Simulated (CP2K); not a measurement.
# C3H5Cl (SMILES C/C=C/Cl) at 4 levels

Wanted: a comparison of 4 runs (AM1, PM3, PM6, GFN1-xTB) of C3H5Cl. 

Program for the calculation: CP2K 2026.2.

2 further runs of the same task are left out: 2 set aside as unsound or not needed.

## 1. Starting point

C3H5Cl: 9 atoms, total charge 0, spin state singlet. As SMILES, `C/C=C/Cl`. The C2–C3 distance was set to 2.910 Å, away from the relaxed value. At this shape a bond of the SMILES string is far longer than usual.

Bond lengths: C1–C2 1.489 Å, C3–Cl4 1.723 Å, C1–H5 1.094 Å, C1–H6 1.091 Å, C1–H7 1.094 Å, C2–H8 1.086 Å, C3–H9 1.083 Å. Angles: C1–C2–H8 117.8°, C2–C1–H5 110.9°, C2–C1–H6 111.7°, C2–C1–H7 110.9°, Cl4–C3–H9 113.2°, H5–C1–H6 108.2°, H5–C1–H7 106.8°, H6–C1–H7 108.2°.

## 2. The energy at AM1 (run 1)

molecule.inp

```
&GLOBAL
  PROJECT_NAME molecule
  RUN_TYPE ENERGY
  PRINT_LEVEL MEDIUM
&END

&FORCE_EVAL
  METHOD QS
  &DFT
    &QS
      METHOD AM1
      EPS_DEFAULT 1.0E-10
      &SE
        &COULOMB
          CUTOFF [angstrom] 50
          RC_RANGE [angstrom] 0
        &END
        &EXCHANGE
          CUTOFF [angstrom] 50
          RC_RANGE [angstrom] 0
        &END
      &END
    &END
    &POISSON
      PERIODIC NONE
      POISSON_SOLVER ANALYTIC
    &END
    ! SCF settings
    &SCF
      SCF_GUESS ATOMIC
      EPS_SCF 1.0E-06
      MAX_SCF 50
      &OT
        MINIMIZER DIIS
        PRECONDITIONER FULL_SINGLE_INVERSE
      &END
      &OUTER_SCF
        EPS_SCF 1.0E-06
        MAX_SCF 8
      &END
    &END
    &PRINT
      &MOMENTS
        PERIODIC F
        REFERENCE COM
        MAX_MOMENT 1
      &END
      &MO_CUBES
        NLUMO 3
        NHOMO -1
        WRITE_CUBE F
      &END
      &HIRSHFELD OFF
      &END
    &END
  &END
  ! structure
  &SUBSYS
    ! vacuum box
    &CELL
      ABC 12.1 15 14.4
      PERIODIC NONE
    &END
    &COORD
      C      0.595531     1.777162    -1.844744
      C      0.501061     0.300762    -1.674174
      C     -0.271700    -0.974230     0.824660
      Cl    -0.380880    -2.682470     1.023190
      H     -0.077979     2.122062    -2.635174
      H      0.341011     2.306452    -0.924854
      H      1.607301     2.071482    -2.139794
      H      0.734431    -0.324478    -2.531364
      H     -0.519780    -0.424080     1.724330
    &END
    &TOPOLOGY
      &CENTER_COORDINATES
      &END
    &END
  &END
&END
```

Command:

```
$ OMP_NUM_THREADS=1 cp2k.psmp molecule.inp > molecule.out
```

The program printed:

```text
CP2K| version string:                                       CP2K version 2026.2
[...]
 GLOBAL| Method name                                                        CP2K
[...]
 GLOBAL| Run type                                                         ENERGY
[...]
                             - Atoms:                                          9
[...]
                             - Spherical basis functions:                     21
[...]
 Number of electrons:                                                         24
[...]
     1 OT DIIS     0.80E-01    0.0     0.39480563       -25.7168812061 -2.57E+01
[...]
    31 OT DIIS     0.80E-01    0.0     0.00000095       -30.0894111480 -1.55E-10
  *** SCF run converged in    31 steps ***
  Core-core repulsion energy [eV]:                           1167.43548592459706
  Core Hamiltonian energy [eV]:                             -1286.37544525474891
  Two-electron integral energy [eV]:                        -1399.66911487403468
  Electronic energy [eV]:                                   -1986.21000269176602
  Total energy [eV]:                                         -818.77451676716908
  Atomic reference energy [eV]:                               826.41332874167529
  Heat of formation [kcal/mol]:                               176.15520287372794
[...]
 SE_DIPOLE| Moment [Debye]         -0.14658652      -1.81027104       0.31325155
 SE_DIPOLE| Derivative [a.u.]       0.00000000       0.00000000       0.00000000
 *** WARNING in qs_scf_post_se.F:140 :: Printing of MO cube files not ***
 *** implemented for Semi-Empirical method.                           ***
 ENERGY| Total FORCE_EVAL ( QS ) energy [hartree]            -30.089411148043983
[...]
```

Run time: 0.89 s. Hardware: 1 thread of Arm Neoverse V1, shared host.

## 3. The energy at PM3 (run 2)

job.inp

```
&GLOBAL
   PROJECT_NAME job
   RUN_TYPE ENERGY
   PRINT_LEVEL MEDIUM
&END GLOBAL

&FORCE_EVAL
   METHOD QS
   &DFT
      CHARGE 0
      MULTIPLICITY 1
      &QS
         METHOD PM3
         EPS_DEFAULT 1.0E-10
         &SE
            &COULOMB
               CUTOFF [angstrom] 50
               RC_RANGE [angstrom] 0
            &END COULOMB
            &EXCHANGE
               CUTOFF [angstrom] 50
               RC_RANGE [angstrom] 0
            &END EXCHANGE
         &END SE
      &END QS
      &POISSON
         PERIODIC NONE
         POISSON_SOLVER ANALYTIC
      &END POISSON
      &SCF
         SCF_GUESS ATOMIC
         EPS_SCF 1.0E-07
         MAX_SCF 150
         ADDED_MOS 8
         &DIAGONALIZATION
            ALGORITHM STANDARD
         &END DIAGONALIZATION
         &MIXING
            METHOD DIRECT_P_MIXING
            ALPHA 0.4
         &END MIXING
      &END SCF
      &PRINT
         &MOMENTS
            PERIODIC F
            REFERENCE COM
            MAX_MOMENT 1
         &END MOMENTS
         &MO ON
            ENERGIES T
            OCCUPATION_NUMBERS T
            NDIGITS 6
            &EACH
               QS_SCF 0
            &END EACH
            ADD_LAST NUMERIC
         &END MO
         &HIRSHFELD OFF
         &END HIRSHFELD
      &END PRINT
   &END DFT
   &SUBSYS
      &CELL
         ABC [angstrom] 18.1 21 20.4
         PERIODIC NONE
      &END CELL
      &COORD
         C      9.101770    12.465171     8.810678
         C      9.007301    10.988771     8.981248
         C      8.234540     9.713779    11.480082
         Cl     8.125360     8.005539    11.678612
         H      8.428260    12.810071     8.020248
         H      8.847251    12.994461     9.730568
         H     10.113541    12.759491     8.515628
         H      9.240670    10.363531     8.124058
         H      7.986460    10.263929    12.379752
      &END COORD
   &END SUBSYS
&END FORCE_EVAL
```

Command:

```
$ OMP_NUM_THREADS=1 cp2k.psmp -i job.inp > job.out 2>&1
```

The program printed:

```text
CP2K| version string:                                       CP2K version 2026.2
[...]
 GLOBAL| Method name                                                        CP2K
[...]
 GLOBAL| Run type                                                         ENERGY
[...]
                             - Atoms:                                          9
[...]
                             - Spherical basis functions:                     21
[...]
 Number of electrons:                                                         24
[...]
     1 P_Mix/Diag. 0.40E+00    0.0     0.81855346       -21.9015857099 -2.19E+01
[...]
    19 DIIS/Diag.  0.47E-07    0.0     0.00000004       -27.2303581225 -6.04E-14
  *** SCF run converged in    19 steps ***
  Core-core repulsion energy [eV]:                           1161.72879342937722
  Core Hamiltonian energy [eV]:                             -1096.35644950037522
  Two-electron integral energy [eV]:                        -1612.69614270372404
  Electronic energy [eV]:                                   -1902.70452085223701
  Total energy [eV]:                                         -740.97572742286002
  Atomic reference energy [eV]:                               749.03668474167523
  Heat of formation [kcal/mol]:                               185.89010654947302
[...]
 SE_DIPOLE| Moment [Debye]         -0.14090358      -1.50507399       0.32511537
 SE_DIPOLE| Derivative [a.u.]       0.00000000       0.00000000       0.00000000
 ENERGY| Total FORCE_EVAL ( QS ) energy [hartree]            -27.230358122500622
[...]
```

It took 0.28 s on 1 thread of Arm Neoverse V1, shared host.

Run 3 isn't shown in full; the table further down has it.

## 4. A single-point energy at GFN1-xTB (run 4)

gas.inp

```
&GLOBAL
 PROJECT gas
 RUN_TYPE ENERGY
 PRINT_LEVEL MEDIUM
&END GLOBAL

&FORCE_EVAL
 METHOD QUICKSTEP
 &DFT
  &QS
   METHOD XTB
   EPS_DEFAULT 1.0E-10
   &XTB
    GFN_TYPE 1
    CHECK_ATOMIC_CHARGES F
   &END XTB
  &END QS
  &POISSON
   PERIODIC NONE
   POISSON_SOLVER ANALYTIC
  &END POISSON
  &SCF
   SCF_GUESS ATOMIC
   EPS_SCF 1.0E-06
   MAX_SCF 150
   ADDED_MOS 8
   &DIAGONALIZATION
    ALGORITHM STANDARD
   &END DIAGONALIZATION
   &MIXING
    METHOD BROYDEN_MIXING
    ALPHA 0.3
    NBUFFER 8
   &END MIXING
  &END SCF
  &PRINT
   &MOMENTS
    PERIODIC F
    REFERENCE COM
    MAX_MOMENT 1
   &END MOMENTS
   &MO ON
    ENERGIES T
    OCCUPATION_NUMBERS T
    NDIGITS 6
    &EACH
     QS_SCF 0
    &END EACH
    ADD_LAST NUMERIC
   &END MO
   &HIRSHFELD OFF
   &END HIRSHFELD
  &END PRINT
 &END DFT
 &SUBSYS
  &CELL
   ABC 10.1 13 12.4
   PERIODIC NONE
  &END CELL
  &COORD
   C      0.595531     1.777162    -1.844744
   C      0.501061     0.300762    -1.674174
   C     -0.271700    -0.974230     0.824660
   Cl    -0.380880    -2.682470     1.023190
   H     -0.077979     2.122062    -2.635174
   H      0.341011     2.306452    -0.924854
   H      1.607301     2.071482    -2.139794
   H      0.734431    -0.324478    -2.531364
   H     -0.519780    -0.424080     1.724330
  &END COORD
  &TOPOLOGY
   &CENTER_COORDINATES
   &END CENTER_COORDINATES
  &END TOPOLOGY
 &END SUBSYS
&END FORCE_EVAL
```

Command:

```
$ OMP_NUM_THREADS=1 cp2k.psmp -i gas.inp -o gas.out
```

The program printed:

```text
CP2K| version string:                                       CP2K version 2026.2
[...]
 GLOBAL| Method name                                                        CP2K
[...]
 GLOBAL| Run type                                                         ENERGY
[...]
                             - Atoms:                                          9
[...]
                             - Spherical basis functions:                     31
[...]
 Number of electrons:                                                         24
[...]
     1 NoMix/Diag. 0.30E+00    0.0     0.06861118       -12.9812565955 -1.30E+01
[...]
    35 Broy./Diag. 0.30E+00    0.0     0.00000034       -12.9835567772 -1.41E-08
  *** SCF run converged in    35 steps ***
[...]
 TB_DIPOLE| Moment [Debye]          0.11206362       0.73520465      -0.30642445
 TB_DIPOLE| Derivative [a.u.]       0.00000000       0.00000000       0.00000000
[...]
 ENERGY| Total FORCE_EVAL ( QS ) energy [hartree]            -12.983556777171408
[...]
```

It took 0.38 s on 1 thread of Arm Neoverse V1, shared host.

## 5. The series

```csv
run,level,SCF convergence threshold,iteration cap,energy (Eh),dipole moment (D),heat of formation (kcal/mol),wall time
1,AM1,1e-06,50,-30.089411,1.84,176.2,0.89 s
2,PM3,1e-07,150,-27.230358,1.55,185.9,0.28 s
3,PM6,1e-07,150,-25.083439,2.26,160.9,0.28 s
4,GFN1-xTB,1e-06,150,-12.983557,0.80,–,0.38 s
```

## 6. What came out

| quantity | value |
| --- | --- |
| run 4: total energy | -12.98356 Eh |
| run 4: dipole moment (from atomic charges alone) | 0.80 D |
| run 4: HOMO energy | -10.00 eV |
| run 4: LUMO energy | -9.33 eV |
| run 4: HOMO–LUMO gap | 0.67 eV |
| run 4: dispersion energy | -5.65 kJ/mol |

What this shows: The dipole moment (its size) runs from 0.80 D (GFN1-xTB) to 2.26 D (PM6). Some of these are taken from atomic charges alone. Over runs 2, 3, 4 the HOMO–LUMO gap runs from 0.67 eV (GFN1-xTB) to 8.22 eV (PM6). In runs 1, 2, 3, 4 a closed-shell determinant meets a far-stretched bond, which it describes badly. Force-field and semi-empirical energies have zeros of their own, so their totals don't compare. All runs together took 1.8 s, the longest 0.89 s.
